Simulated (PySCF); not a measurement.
Lattice constant a and bulk modulus of zinc-blende AlN (metastable phase) at four levels of theory in PySCF:

PBE0 4.352 Å, 210 GPa; CCSD 4.374 Å, 212 GPa; Hartree–Fock 4.360 Å, 232 GPa; CCSD(T) 4.383 Å, 207 GPa.

The numerical uncertainty is about 0.02 Å and 3 % in each. The bulk moduli of PBE0, CCSD and CCSD(T) therefore can't be told apart, while Hartree–Fock's is clearly higher.

Unless a cell is named, each level is at its own relaxed cell (CCSD 10.46, CCSD(T) 10.53, Hartree–Fock 10.36, PBE0 10.30 Å³/atom).
